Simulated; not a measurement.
# Molecular dynamics of BH₄NO

Input file:

```yaml
crystal:
  periodic: [false, false, false]
  atoms:
    - { symbol: B, position_ang: [-0.382776, -0.350525, 0.44645] }
    - { symbol: H, position_ang: [0.932405, -0.196248, 1.09019] }
    - { symbol: O, position_ang: [1.193868, 0.184917, 0.084491] }
    - { symbol: H, position_ang: [1.64513, -0.575987, -0.325484] }
    - { symbol: "N", position_ang: [-1.159871, -0.092751, -0.661643] }
    - { symbol: H, position_ang: [-2.150271, -0.30303, -0.677756] }
    - { symbol: H, position_ang: [-0.805986, 0.381722, -1.489446] }
basis:
  gaussian: { orbitals: def2-SVP }
hamiltonian:
  xc: cam_b3lyp
  dispersion: d4
md:
  timestep: 0.5
  n_steps: 200
  ensemble: nve
  temperature: 300.0
  initial_velocities: maxwell_boltzmann
  seed: 5641
```

Command:

```bash
$ dft run input.yaml --threads 1 --pin off --max-ram 2048MiB --backend cpu --events-out ev --progress --plain --runs-dir out
```

It starts at the highest image of a converged band. Of that band: Neighbouring images differ by up to 2.2 eV, so the band resolves the path poorly. A vibrational analysis at the climbing image gives one clearly imaginary mode, 1099i cm⁻¹: a first-order saddle point.

Output, in part (step lines, the closing report, with atoms numbered from 0):

```
md step     0: t =     0.00 fs  T =   300.0 K  F+E_penalty+E_count = -4271.25679518 eV  E_kin = 0.193890 eV  conserved = -4271.06290519 eV  (23 SCF iters)
md step     1: t =     0.50 fs  T =   290.0 K  F+E_penalty+E_count = -4271.25019376 eV  E_kin = 0.187440 eV  conserved = -4271.06275369 eV  (27 SCF iters)
md step     2: t =     1.00 fs  T =   263.7 K  F+E_penalty+E_count = -4271.23280989 eV  E_kin = 0.170430 eV  conserved = -4271.06238014 eV  (26 SCF iters)
md step     3: t =     1.50 fs  T =   229.8 K  F+E_penalty+E_count = -4271.21047970 eV  E_kin = 0.148532 eV  conserved = -4271.06194740 eV  (26 SCF iters)
md step     4: t =     2.00 fs  T =   198.7 K  F+E_penalty+E_count = -4271.19002317 eV  E_kin = 0.128416 eV  conserved = -4271.06160743 eV  (27 SCF iters)
md step     5: t =     2.50 fs  T =   178.5 K  F+E_penalty+E_count = -4271.17682490 eV  E_kin = 0.115363 eV  conserved = -4271.06146184 eV  (26 SCF iters)
md step     6: t =     3.00 fs  T =   172.7 K  F+E_penalty+E_count = -4271.17318661 eV  E_kin = 0.111638 eV  conserved = -4271.06154855 eV  (26 SCF iters)
md step     7: t =     3.50 fs  T =   179.3 K  F+E_penalty+E_count = -4271.17771719 eV  E_kin = 0.115880 eV  conserved = -4271.06183728 eV  (27 SCF iters)
[... lines left out ...]
Total energy: -4271.40779260 eV, -156.9713411140 hartree
Atom 0 at    -1.504833    -0.804538     0.555069 Å, force     0.021868     0.260878    -0.061802 eV/Å
Atom 1 at     1.609466     1.269785     0.196528 Å, force     0.478457    -1.738514    -0.531947 eV/Å
Atom 2 at     1.827206     0.338391    -0.126554 Å, force    -0.920095     1.116726     1.366021 eV/Å
Atom 3 at     1.665607    -0.217814     0.676683 Å, force     0.280951     0.595972    -0.793181 eV/Å
Atom 4 at    -1.144823    -0.043619    -0.526993 Å, force     0.109487    -0.719546     0.988000 eV/Å
Atom 5 at    -1.760148    -0.034762    -1.326607 Å, force     0.027632     0.241379    -0.560806 eV/Å
Atom 6 at    -0.121947     0.039504    -0.635308 Å, force     0.001699     0.243106    -0.406284 eV/Å
Dipole moment:     0.240126     0.470431    -0.320615 e Å
```

The steps, from the saved trajectory:

```csv
time (fs),T (K),potential energy less start (eV),conserved less start (meV/atom)
0,300,0.000,0.00
3,173,0.084,0.19
6,153,0.096,0.13
9,176,0.080,0.03
12,148,0.100,0.20
15,225,0.049,0.11
18,369,-0.044,0.01
21,423,-0.078,0.20
24,577,-0.179,0.02
27,570,-0.174,0.04
30,459,-0.101,0.20
33,504,-0.132,0.02
36,464,-0.105,0.05
39,401,-0.064,0.20
42,489,-0.122,0.03
45,488,-0.122,0.04
48,457,-0.100,0.19
51,567,-0.172,0.07
54,603,-0.195,0.02
57,529,-0.147,0.16
60,558,-0.166,0.14
63,629,-0.212,0.03
66,607,-0.198,0.10
69,565,-0.170,0.20
72,603,-0.195,0.06
75,615,-0.203,0.06
78,532,-0.148,0.23
81,537,-0.153,0.07
84,535,-0.151,0.05
87,469,-0.108,0.25
90,518,-0.140,0.09
93,540,-0.155,0.04
96,507,-0.132,0.20
99,547,-0.159,0.14
```

All steps were run. The conserved energy stayed within 0.25 meV per atom of its start (net change 0.18 meV per atom), so the integration is sound. The kinetic energy rose, since the run started high on the potential surface and went downhill. It ends in pieces (BH2N + H2O), so much of that is their flight and rotation, not heat. A run of 0.1 ps of so small a system gives no equilibrium averages. The orbitals stay closed-shell, which can raise the energy where a bond breaks towards radicals; this wasn't checked here.

Between its relaxed ends the band would form H2–O3 and break B1–H2, B1–O3. These pairs go: H2–O3 1.11 → 1.01 Å, B1–H2 1.47 → 3.76 Å, B1–O3 1.70 → 3.59 Å. In the last frame they stand as after the step (other bonds may differ from the relaxed reactants and products). It ends as BH2N + H2O. Pairs count as bonded within 1.25 times the sum of covalent radii (0.12 Å more for H–H).

Last frame:

```xyz
7
Properties=species:S:1:pos:R:3
B -1.505 -0.804 0.555
H 1.609 1.270 0.197
O 1.827 0.338 -0.127
H 1.666 -0.218 0.677
N -1.145 -0.044 -0.527
H -1.760 -0.035 -1.327
H -0.122 0.040 -0.635
```

The run took 5.2 min on 1 thread of Arm Neoverse V1 (shared host), peak memory 0.11 GiB.
